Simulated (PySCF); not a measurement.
**Structure from NMR data**

Molecular formula: C₄H₉NO. Simulated spectra:

$^{1}$H NMR (400 MHz, computed): δ 4.46 (br, 1H), 4.30 (br, 1H), 1.75 (t, J = 8.2 Hz, 2H), 1.52 (sext, J = 8.4 Hz, 2H), 0.92 (t, J = 8.5 Hz, 3H).

$^{13}$C{$^{1}$H} NMR (computed): δ 171.7 (C), 37.4 (CH2), 19.6 (CH2), 15.3 (CH3).

- NMR shieldings at PBE0/pcSseg-1/GIAO
- geometry: PBE0-D3(BJ)/def2-SVP
- J couplings at B3LYP/pcJ-1 (spin–dipole term only in couplings to heteroatoms)
- code: PySCF
- no solvent, non-relativistic Hamiltonian, one averaged value for each set of equivalent atoms, one conformer

δ = σ(ref) − σ, references computed at the same level: $^{1}$H and $^{13}$C against TMS.

**Question.** Which of these isomers gave the spectra?
A. CCCC(N)=O
B. CC(C)C(N)=O
C. CCC(=O)NC

**Answer.** A. 

Rings plus π bonds: 1 (no ring in the answer). 4 carbon signals for 4 carbons: no two carbons are equivalent. Carbon types of the structure: 1 × C, 2 × CH2, 1 × CH3, leaving 2 H on heteroatoms. δC 171.7: amide carbonyl carbon; it is a carbonyl in resonance with an O or N lone pair, the region of acids, esters and amides. δC 37.4: sp3 CH2 α to a carbonyl; α to the electron-withdrawing carbonyl group. δC 19.6: sp3 CH2; a saturated carbon with 2 carbon neighbours and no heteroatom attached. δH 4.46, 4.30: hydrogen on an amide-type nitrogen; exchangeable; this is the value without hydrogen bonding to other molecules. δH 0.92: hydrogen on a methyl carbon; far from electronegative atoms and π systems. The protons at 0.92 and 1.52 share a coupling of 8.5 Hz (vicinal). The protons at 1.52 and 1.75 share a coupling of 8.2 Hz (vicinal).

The others: CCC(=O)NC has carbons computed at 173.5, 28.8, 27.8, 9.6, with a different DEPT pattern; CC(C)C(N)=O would give 3 carbon signals, not 4.

The OH or NH signal is concentration- and solvent-dependent in practice; the value given is the gas-phase one. Rotation about the amide-type C–N bond is slow at room temperature, so the two groups on nitrogen are listed apart. Splittings below 1 Hz are ignored in the labels, and close J values are merged. Unscaled 3J(H,H) at this level run about 10 % above measured values. Shifts are as computed. Against solution values, carbons near 30 ppm lie about +2 ppm off and those near 130 ppm about +5 ppm. Of 1211 compounds with measured shifts, 218 miss one by over three times the rms of a fit or turn the order of signals round; such compounds aren't used in these exercises. The C=O carbon of an acid or of an amide with N–H lies up to 10 ppm further downfield in solution, through hydrogen bonding that the calculation lacks. Vicinal H,H couplings across rotating CH2–CH2 and CH–CH2 bonds are estimated from the computed gauche and anti values for equal rotamer populations, (2 J gauche + J anti)/3.

Wall times with 15 atoms in the input: PBE0/pcSseg-1 NMR shielding (3 runs), 13 to 16 s each; B3LYP/pcJ-1 indirect spin-spin coupling, 40 s. They ran on one thread of various Arm Neoverse and Intel Xeon processors. The times give a sense of scale, and aren't a controlled comparison. The hosts were shared, so the times are rough.
